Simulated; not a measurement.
input.yaml

```yaml
crystal:
  lattice:
    - [-1.9624552314, 1.9624552314, 1.6189630673]
    - [1.9624552314, -1.9624552314, 1.6189630673]
    - [1.9624552314, 1.9624552314, -1.6189630673]
  atoms:
    - { symbol: Pa, position: [0.0, 0.0, 0.0] }
hamiltonian:
  xc: blyp
  pseudopotentials:
    kind: paw
    paw:
      Pa: "pseudopotentials/Pa.paw"
basis:
  ecutwfc: 420
  fft_grid_basis: typed
kpoints:
  mp_grid: { grid: [13, 13, 11], shift: [0, 0, 0] }
magnetization:
  spin_polarized: false
scf:
  occupations: { method: fermi_dirac, width: 0.1 }
relax:
  max_steps: 60
  f_tol: 0.01
  cell: { fix: [volume] }
```

Output

```
Warning: crystal.symmetry: narrowed to the stabiliser of the k-point mesh — unitary ops 16 → 4; excluded 12 operations that carry a point of the 13×13×11 mesh (shift [0, 0, 0]) off the mesh (the run samples exactly the mesh kpoints.mp_grid names, as under crystal.symmetry.detect: false, and its converged state has the mesh's symmetry, not the crystal's; ε∞, the Born charges and the force constants of a linear response (`dielectric:` by the response, `phonons.method: dfpt`) are averaged over those of the crystal's operations that the state keeps within a tolerance, where `mesh_tensors`, `unaveraged_element` or `gamma_mean_max_change_ev_ang2` stands beside them; a row that `dielectric.field_direction` solves alone is averaged likewise, with nothing beside; a Γ-centred mesh of equal divisions is mapped onto itself by every operation and keeps the whole group, as does a half-shifted one under kpoints.further_shifts: images)
band count auto-derived: 16 (N_el = 13.0; filled up to band 7; 11 by the electrons, moments and atoms)
Engine: dft, aarch64-unknown-linux-gnu
Pseudopotentials: kind: paw
Pseudopotential: Pa, paw, valence charge 13, recommended cutoff 420 eV (normal) 
Functional definition: BLYP
  parameter beta = 0.0042
  parameter a = 0.04918
  parameter b = 0.132
  parameter c = 0.2533
  parameter d = 0.349
  exchange = b88_x(beta = beta)
  correlation = lyp_c(a = a, b = b, c = c, d = d)
Crystal: 1 atoms, lattice volume = 24.940 Å³
Basis set: ecut = 420 eV, 513 PW (Γ), exchange–correlation on 48×48×48 points (8 copies of the dense FFT grid, shifted against one another)
Bands: 16, of which v1, the nominal top of the filled ones, is band 7 counted from 1 (6 counted from 0)
Symmetry: 4 space group operations
k-points: 504 of 1859
Non-local potential: Pa, projectors of the file, l = 0: 3, l = 1: 2, l = 2: 2, l = 3: 3
PAW form: soft (Blöchl's): semilocal exchange-correlation on the pseudo side does not see the compensation charge
PAW frozen core: Pa, regenerated for the run's functional, and the local potential with it (the file was generated under x = pbe(κ = 0.804, μ = 0.2195149727645171), c = pbe(β = 0.06672455060314922))
PAW one-centre angular grid: Pa, 590 points (default); XC on 64 Gauss nodes
Initial density: superposition of atomic densities (neutral atoms: chi_scale 0, normalization atom), corrected by the library's trained network
Initial wavefunctions: pseudopotential atomic-orbital guess
Functional: x = b88, c = lyp
SCF iter   1: F=—  HF=-13679.764083 eV  |F-HF|=—  |Δ(HF+E_count)|=         —  Δρ=1.57e-2  dr2=5.44e-2  ethr=1.77e-3  ⟨swp⟩=5.7  Hψ=46625  notcnv=0
SCF iter   2: F=—  HF=-13679.768782 eV  |F-HF|=—  |Δ(HF+E_count)|=   4.70e-3  Δρ=1.10e-2  dr2=3.10e-2  ethr=4.19e-4  ⟨swp⟩=1.0  Hψ=12096  notcnv=0
SCF iter   3: F=—  HF=-13679.767415 eV  |F-HF|=—  |Δ(HF+E_count)|=   1.37e-3  Δρ=1.90e-3  dr2=7.25e-4  ethr=2.38e-4  ⟨swp⟩=2.9  Hψ=14995  notcnv=0
SCF iter   4: F=—  HF=-13679.767400 eV  |F-HF|=—  |Δ(HF+E_count)|=   1.54e-5  Δρ=8.01e-4  dr2=1.41e-4  ethr=5.58e-6  ⟨swp⟩=2.8  Hψ=11611  notcnv=0
...
iter 4 did not close the SCF: its close was put off for the readings that it lacked (scf_convergence_deferred on its scf_iter line)
SCF iter   4: F=-13679.769489 eV  HF=-13679.769489 eV  |F-HF|=7.28e-12  |Δ(HF+E_count)|=  6.18e-10  Δρ=1.07e-7  dr2=5.03e-13  ethr=1.00e-12  ⟨swp⟩=2.0  Hψ=10932  notcnv=0
iter 5 did not close the SCF: its close was put off for the readings that it lacked (scf_convergence_deferred on its scf_iter line)
SCF iter   5: F=-13679.769489 eV  HF=-13679.769489 eV  |F-HF|=3.64e-12  |Δ(HF+E_count)|=  9.09e-12  Δρ=2.10e-8  dr2=3.05e-14  ethr=1.00e-12  ⟨swp⟩=1.0  Hψ=8064  notcnv=0
iter 6 did not close the SCF: its close was put off for the readings that it lacked (scf_convergence_deferred on its scf_iter line)
SCF iter   6: F=-13679.769489 eV  HF=-13679.769489 eV  |F-HF|=5.46e-12  |Δ(HF+E_count)|=  1.82e-12  Δρ=4.82e-9  dr2=5.24e-15  ethr=1.00e-12  ⟨swp⟩=1.0  Hψ=8064  notcnv=0
iter 7 did not close the SCF: its close was put off for the readings that it lacked (scf_convergence_deferred on its scf_iter line)
SCF iter   7: F=-13679.769489 eV  HF=-13679.769489 eV  |F-HF|=1.09e-11  |Δ(HF+E_count)|=  7.28e-12  Δρ=1.37e-9  dr2=2.69e-16  ethr=1.00e-12  ⟨swp⟩=1.0  Hψ=8064  notcnv=0
SCF iter   8: F=-13679.769489 eV  HF=-13679.769489 eV  |F-HF|=1.82e-12  |Δ(HF+E_count)|=  1.82e-12  Δρ=2.63e-10  dr2=1.23e-17  ethr=1.00e-12  ⟨swp⟩=1.9  Hψ=19733  notcnv=0
SCF 4 converged in 8 iterations: F = -13679.769489 eV  dr2 = 1.23e-17
relax step   4: F+E_penalty+E_count = -13679.76948893 eV  Δ(F+E_penalty+E_count) = +1.066e-5 eV  max|allowed force component| = 0.000e0 eV/Å  Δτ_max = 0.0000 Å  P = +7.915 GPa  Ω = 24.940 Å³  fix = [volume]  reactions: volume +7.915 GPa  stress off target by 3.63e-2 GPa on what of the cell is left free  SCF on the basis re-selected at this cell (its energy is not comparable with the rows above)  (8 SCF iters)
basis re-selected at this cell: Δ(F+E_penalty+E_count) = +1.066e-5 eV, ΔP = -0.000 GPa vs the last step (what re-selecting the basis moved, of the pressure what is left beyond the Pulay correction that the steps carried, after the strain that the cell walked since its last selection, with what the two solves' SCF thresholds leave and, on support functions, any second-order correction that the steps lacked; it is no measure of the basis error at this ecutwfc). This SCF's stress stands 3.63e-2 GPa from its target on what of the cell is left free (relax.cell.stress_tol is 5.00e-2 GPa) and its largest allowed force component is 0.00e0 eV/Å (relax.f_tol is 1.00e-2 eV/Å): within both
SCF converged after 8 iterations
Free energy (F): -13679.769489 eV
Harris-Foulkes:  -13679.769489 eV  (|F-HF|=1.82e-12)
Internal energy: -13679.686465 eV  (E = F + TS)
E sigma→0 (E₀):  -13679.727977 eV
Entropy (-TS):   -0.083024 eV (-83.024 meV/atom)
Fermi energy:    20.670584 eV
--- Per-component energies (eV) ---
  E_band       = 69.458194
  E_kinetic    = 252.534075
  E_local      = -288.748533  (includes V_loc(G=0)·N_el)
  E_nonlocal   = 191.438605
  E_hartree    = 95.258018
  E_xc         = -231.895249
  E_vxc        = -174.813075  (∫ρ·V_xc dr)
  E_paw        = -12497.653012  (= ΣΔE_a)
  E_vpaw       = -101.468918  (= ΣTr[D̂ρ^β])
  E_aug_tail   = 0.000004  (compensation charges beyond the density's cutoff)
  E_ewald      = -1200.729839
  E_core_change = 0.109466  (= ΣΔE_core)
  E_smearing   = -0.083024  (= −TS)
  E_closure    = 0.000000  (closes the sum)
  Σ components = -13679.769489   (vs F -13679.769489, Δ=0.00e0)
--- Forces (eV/Å), atoms counted from 1 ---
  atom   1  Pa     0.00000000     0.00000000     0.00000000
  max |Σ_I F_I| component: 0.00e0 eV/Å
--- Stress (GPa, compression-positive) ---
        7.919158      -0.029195       0.012498
       -0.029195       7.919158       0.012498
        0.012498       0.012498       7.907799
  P = ⅓ Tr σ = 7.9154 GPa (79.154 kbar)
--- Relaxed structure (3 steps of the walk, 3 accepted, 1 SCFs on fresh bases) ---
  F+E_penalty+E_count = -13679.76948893 eV   max|allowed force component| = 0.000e0 eV/Å   (the final SCF, on the basis selected at the relaxed cell)
  cell:  # Å, volume = 24.9400 Å³
    - [-1.9715574562834315, 1.9751550722978652, 1.6028501560762074]
    - [1.9751550722978652, -1.9715574562834315, 1.6028501560762074]
    - [1.9694394235828956, 1.9694394235828956, -1.5984892410493632]
  atoms:
    - { symbol: Pa, position: [0.0, 0.0, 0.0] }
```

Time and hardware: the BLYP relaxation behind this needed 18 s (wall time) on 4 threads (processor not recorded). The program was a development build.
